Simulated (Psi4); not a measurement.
**Si2H6 (Si(SiH3)H3): CCSD(T)/6-31+G(d) (density fitting, density fitting for correlation, Cartesian functions)**

What is the energy change on altering one bond length of Si2H6 (Si(SiH3)H3) at CCSD(T)/6-31+G* (density fitting, density fitting for correlation, Cartesian functions)? 

The calculation is run with Psi4 1.11.

1 further run of the same task is left out (set aside as unsound or not needed).

### 1 Starting point

Si2H6: 8 atoms, total charge 0, spin state singlet. SMILES: `[H][Si]([H])([H])[SiH3]`. Geometry: relaxed at GFN2-xTB.

Bond lengths: Si1–Si2 2.306 Å, Si2–H3 1.466 Å, Si2–H4 1.466 Å, Si2–H5 1.466 Å, Si1–H6 1.466 Å, Si1–H7 1.465 Å, Si1–H8 1.466 Å. Some angles: Si1–Si2–H3 112.6°, Si1–Si2–H4 112.5°, Si1–Si2–H5 112.6°, Si2–Si1–H6 112.4°, Si2–Si1–H7 112.6°, Si2–Si1–H8 112.4°, H3–Si2–H4 106.2°, H3–Si2–H5 106.2°, H4–Si2–H5 106.2°, H6–Si1–H7 106.3°.

### 2 Energy and gradient at CCSD(T)/6-31+G(d) (density fitting, density fitting for correlation, Cartesian functions)

input.in

```
memory 1600 mb

molecule mol {
  0 1
  Si    -0.003820     0.008720    -1.153760
  Si     0.003300    -0.007010     1.151760
  H      0.787910     1.093190     1.720490
  H      0.570390    -1.241800     1.702990
  H     -1.342970     0.113550     1.719020
  H      1.349220    -0.009830    -1.716900
  H     -0.663510     1.194270    -1.706010
  H     -0.700510    -1.151100    -1.717600
  symmetry c1
}

set scf_type df
set freeze_core true
set cc_type df

e, wfn = gradient("ccsd(t)/6-31+G*", return_wfn=True)
print_variables()
```

Run with:

```sh
$ psi4 -i input.in -o input.out -n 1
```

input.out:

```text
[...]
  Running in c1 symmetry.
[...]
  Nuclear repulsion =   91.911215534472618
[...]
  Multiplicity = 1
[...]
  Nalpha       = 17
  Nbeta        = 17
[...]
    Number of basis functions: 58
[...]
   @DF-RHF iter   1:  -581.26693222382983   -6.47562e-01   2.71731e-03 ADIIS/DIIS
[...]
   @DF-RHF iter  11:  -581.30526296479229   -3.41061e-13   1.79743e-11 DIIS
[...]
    Orbital Energies [Eh]
    ---------------------
    Doubly Occupied:
       1A    -68.758484     2A    -68.758406     3A     -6.121490
       4A     -6.121288     5A     -4.227404     6A     -4.227401
       7A     -4.227357     8A     -4.227257     9A     -4.227255
      10A     -4.226534    11A     -0.766505    12A     -0.686438
      13A     -0.501916    14A     -0.501891    15A     -0.474272
      16A     -0.474223    17A     -0.420590
[...]
  @DF-RHF Final Energy:  -581.30526296479229
   => Energetics <=
    Nuclear Repulsion Energy =             91.9112155344726176
    One-Electron Energy =                -988.5355379161260316
    Two-Electron Energy =                 315.3190594168611369
    Total Energy =                       -581.3052629647922913
[...]
 Multipole Moments:
 ------------------------------------------------------------------------------------
     Multipole            Electronic (a.u.)      Nuclear  (a.u.)        Total (a.u.)
 ------------------------------------------------------------------------------------
 L = 1.  Multiply by 2.5417464519 to convert [e a0] to [Debye]
 Dipole X            :         -0.0027745            0.0017667           -0.0010078
 Dipole Y            :          0.0085477           -0.0057905            0.0027572
 Dipole Z            :         -0.0124569            0.0067542           -0.0057027
 Magnitude           :                                                    0.0064139
[...]
	Warning: cc_lambda option is changed to TRUE
	For this residual convergence, default PCG convergence is:     1.00e-07
[...]
	DF-MP2 Total Energy (a.u.)         :  -581.46588029881570
[...]
	DF-CCSD Total Energy (a.u.)        :  -581.50931092273515
[...]
	DF-CCSD(T) Total Energy (a.u.)     :  -581.51432379389587
[...]
```

Run time: 7.2 s. Hardware: 1 thread of Intel Xeon 6975P-C (Granite Rapids), shared host; peak memory 0.62 GiB.

### 3 The distorted shape, same level

h6si2.sdf

```

     RDKit          3D

  8  7  0  0  0  0  0  0  0  0999 V2000
   -0.0045    0.0103   -1.3843 Si  0  0  0  0  0  4  0  0  0  0  0  0
    0.0033   -0.0070    1.1518 Si  0  0  0  0  0  4  0  0  0  0  0  0
    0.7879    1.0932    1.7205 H   0  0  0  0  0  0  0  0  0  0  0  0
    0.5704   -1.2418    1.7030 H   0  0  0  0  0  0  0  0  0  0  0  0
   -1.3430    0.1135    1.7190 H   0  0  0  0  0  0  0  0  0  0  0  0
    1.3485   -0.0083   -1.9474 H   0  0  0  0  0  0  0  0  0  0  0  0
   -0.6642    1.1958   -1.9365 H   0  0  0  0  0  0  0  0  0  0  0  0
   -0.7012   -1.1495   -1.9481 H   0  0  0  0  0  0  0  0  0  0  0  0
  2  1  1  0
  3  2  1  0
  4  2  1  0
  5  2  1  0
  6  1  1  0
  7  1  1  0
  8  1  1  0
M  END
$$$$
```

h6si2.py

```python
import psi4
from rdkit import Chem

psi4.set_memory(1600000000)
psi4.set_num_threads(1)
psi4.set_output_file('output.dat', False)

rd = Chem.SDMolSupplier('h6si2.sdf', removeHs=False, sanitize=False)[0]
xyz = rd.GetConformer().GetPositions()
atoms = '\n'.join(f'{a.GetSymbol()} {x:.4f} {y:.4f} {z:.4f}' for a, (x, y, z) in zip(rd.GetAtoms(), xyz))
m = psi4.geometry('0 1\n' + atoms + '\nsymmetry c1')

options = {'scf_type': 'df', 'freeze_core': True, 'cc_type': 'df'}
psi4.set_options(options)

E = psi4.gradient("ccsd(t)/6-31+G*")
print('gradient / Eh bohr^-1')
print(E.np.round(6))
```

Run with:

```sh
$ python h6si2.py
```

output.dat:

```text
[...]
  Running in c1 symmetry.
[...]
  Nuclear repulsion =   86.888924828916146
[...]
  Multiplicity = 1
[...]
  Nalpha       = 17
  Nbeta        = 17
[...]
    Number of basis functions: 58
[...]
   @DF-RHF iter   1:  -581.26562117707431   -7.92688e-01   2.52895e-03 DIIS/ADIIS
[...]
   @DF-RHF iter  11:  -581.29933591440749    2.27374e-13   2.55004e-11 DIIS
[...]
    Orbital Energies [Eh]
    ---------------------
    Doubly Occupied:
       1A    -68.769453     2A    -68.769348     3A     -6.128980
       4A     -6.128814     5A     -4.235050     6A     -4.235046
       7A     -4.234899     8A     -4.234898     9A     -4.234514
      10A     -4.234171    11A     -0.749045    12A     -0.692774
      13A     -0.497096    14A     -0.497064    15A     -0.478173
      16A     -0.478129    17A     -0.397835
[...]
  @DF-RHF Final Energy:  -581.29933591440749
   => Energetics <=
    Nuclear Repulsion Energy =             86.8889248289161458
    One-Electron Energy =                -978.3859424190069376
    Two-Electron Energy =                 310.1976816756832704
    Total Energy =                       -581.2993359144074930
[...]
 Multipole Moments:
 ------------------------------------------------------------------------------------
     Multipole            Electronic (a.u.)      Nuclear  (a.u.)        Total (a.u.)
 ------------------------------------------------------------------------------------
 L = 1.  Multiply by 2.5417464519 to convert [e a0] to [Debye]
 Dipole X            :         -0.0026317            0.0016907           -0.0009410
 Dipole Y            :          0.0086192           -0.0059173            0.0027019
 Dipole Z            :         -0.0131022            0.0067626           -0.0063395
 Magnitude           :                                                    0.0069553
[...]
	Warning: cc_lambda option is changed to TRUE
	For this residual convergence, default PCG convergence is:     1.00e-07
[...]
	DF-MP2 Total Energy (a.u.)         :  -581.45900752290504
[...]
	DF-CCSD Total Energy (a.u.)        :  -581.50266045731200
[...]
	DF-CCSD(T) Total Energy (a.u.)     :  -581.50775927101699
[...]
```

On the terminal:

```text
gradient / Eh bohr^-1
[[-2.7300e-04  5.8500e-04 -3.2224e-02]
 [ 4.0000e-06 -1.3200e-04  3.1649e-02]
 [-6.5190e-03 -9.2930e-03 -4.0000e-06]
 [-4.7490e-03  1.0224e-02  1.7500e-04]
 [ 1.1390e-02 -1.0460e-03 -4.7000e-05]
 [-1.1453e-02  2.0700e-04  1.6100e-04]
 [ 5.7010e-03 -1.0307e-02  1.3400e-04]
 [ 5.8990e-03  9.7630e-03  1.5600e-04]]
```

Run time: 7.2 s. Hardware: 1 thread of Intel Xeon 6975P-C (Granite Rapids), shared host; peak memory 0.66 GiB.

### 4 Outcome

At CCSD(T)/6-31+G* (density fitting, density fitting for correlation, Cartesian functions), 10 core orbitals frozen:

```
                                                           quantity          value
                                          first shape: total energy  -581.51432 Eh
                   first shape: HOMO energy (Hartree–Fock orbitals)      -11.44 eV
                   first shape: LUMO energy (Hartree–Fock orbitals)        1.80 eV
                 first shape: HOMO–LUMO gap (Hartree–Fock orbitals)       13.25 eV
          first shape: correlation energy (10 core orbitals frozen)     -209.1 mEh
                                        first shape: (T) correction      -5.01 mEh
                              first shape: largest force on an atom     0.611 eV/Å
                                      distorted shape: total energy  -581.50776 Eh
               distorted shape: HOMO energy (Hartree–Fock orbitals)      -10.83 eV
               distorted shape: LUMO energy (Hartree–Fock orbitals)        1.69 eV
             distorted shape: HOMO–LUMO gap (Hartree–Fock orbitals)       12.51 eV
      distorted shape: correlation energy (10 core orbitals frozen)     -208.4 mEh
                                    distorted shape: (T) correction      -5.10 mEh
                          distorted shape: largest force on an atom     1.657 eV/Å
energy change with the Si1–Si2 bond stretched from 2.306 to 2.536 Å       0.179 eV
```

What this shows: With the Si1–Si2 bond stretched from 2.306 to 2.536 Å the energy rises by 0.18 eV (17.2 kJ/mol). The first shape isn't relaxed at this level, so the change isn't measured from a minimum. The largest force (first shape) is 0.61 eV/Å: the shape isn't a stationary point for this species at this level. The triples (first shape) make up 2.4 % of the correlation energy. The triples (distorted shape) make up 2.4 % of the correlation energy.
